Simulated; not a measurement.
Results at the PBE0-D4/def2-TZVP geometry: size of the dipole moment (B3LYP/def2-TZVPP) 1.32 D; HOMO–LUMO gap (PBE/def2-TZVPP) 9.69 eV; HOMO–LUMO gap (PBE0/def2-TZVPP) 12.25 eV.

Task: Which molecule gave them?
A. `F[SiH](F)F`
B. SiH₄
C. `OC(F)(F)F`
D. `CNC`

Result: A. The others give `CNC`: 0.93, 5.34, 7.59; `OC(F)(F)F`: 1.98, 8.37, 11.27; SiH₄: 0.00, 8.73, 10.92.

B3LYP here is the variant with VWN-RPA as its local correlation; programs differ in this.

Wall-clock times of runs on species here: PBE0-D4/def2-TZVP vibrational analysis (4 runs), 9 to 67 s each. They ran on 2 threads (processor not recorded). Development build of the program.
